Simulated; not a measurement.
Input for the program: R-CCSD(T)/aug-cc-pVDZ on C2H6O (SMILES COC).

Input:
```yaml
crystal:
  periodic: [false, false, false]
  atoms:
    - {symbol: C, position_ang: [-0.97844503, 0.99296189, 3.41820847]}
    - {symbol: O, position_ang: [0.10176944, 0.12893269, 3.05646030]}
    - {symbol: C, position_ang: [-0.04228860, -1.19450103, 3.57803282]}
    - {symbol: H, position_ang: [-1.04813825, 1.05389393, 4.50625392]}
    - {symbol: H, position_ang: [-1.91970962, 0.62124796, 3.00450067]}
    - {symbol: H, position_ang: [-0.75417480, 1.97198554, 3.00400007]}
    - {symbol: H, position_ang: [-0.10292729, -1.15262050, 4.66751995]}
    - {symbol: H, position_ang: [0.83930865, -1.75265539, 3.27534267]}
    - {symbol: H, position_ang: [-0.93984253, -1.66911819, 3.17253490]}
basis:
  gaussian:
    orbitals: aug-cc-pVDZ
magnetization: {spin_polarized: false}
correlation: {method: ccsd_t, electrons: outside_noble_gas}
scf: {lower_state_search: off}
```

Program output:

```
WARN dft: RAYON_NUM_THREADS=1 ignored (pool sized by the plan → 1); use --threads N
Functional definition: HF
these checks for a lower state are left out or cut short: stability, starts, cluster_reference, orbital_swaps, neighbouring_geometries, increment
integrals: 0.24 GiB planned
1197 factors; integrals over basis functions are off by at most 8.4e-4 eV
mean field: 0.26 GiB planned
mean field evaluation 1: about -4190.7124 eV, gradient 2.9e1 eV
mean field evaluation 2: about -4190.7129 eV, gradient 2.9e1 eV
mean field evaluation 4: about -4192.8406 eV, gradient 4.0e0 eV
mean field evaluation 8: about -4192.8796 eV, gradient 9.2e-5 eV
mean field -4192.87956908 eV, -154.0854821278 hartree, gradient 9.2e-7 eV, S^2 0.000000; 0 other end points of the search recorded, 0 dependent functions left out
3 core orbitals not correlated
reference -4192.87956908 eV, -154.0854821278 hartree; 10, 10 occupied and 110, 110 virtual orbitals, 1197 factors
second order -13.74099217 eV of doubles, -0.00000000 eV of singles
coupled cluster: 0.68 GiB planned
cycle   1  -14.30102471 eV  change   -5.6e-1 eV  update   8.3e-2
cycle   2  -14.66909563 eV  change   -3.7e-1 eV  update   2.4e-2
cycle   3  -14.76091652 eV  change   -9.2e-2 eV  update   1.2e-2
cycle   4  -14.75924044 eV  change    1.7e-3 eV  update   2.5e-3
cycle   5  -14.75894078 eV  change    3.0e-4 eV  update   1.1e-3
cycle   6  -14.75939356 eV  change   -4.5e-4 eV  update   3.3e-4
cycle   7  -14.75932510 eV  change    6.8e-5 eV  update   1.3e-4
cycle   8  -14.75928106 eV  change    4.4e-5 eV  update   4.1e-5
cycle   9  -14.75928281 eV  change   -1.8e-6 eV  update   1.5e-5
perturbative correction -0.44293441 eV, -0.0162775393 hartree
Total energy: -4208.08178630 eV, -154.6441533064 hartree
Checks for a lower state left out: stability, starts, cluster_reference, orbital_swaps, neighbouring_geometries, increment
```

The run converged.

Cost: very roughly 10 core-seconds.
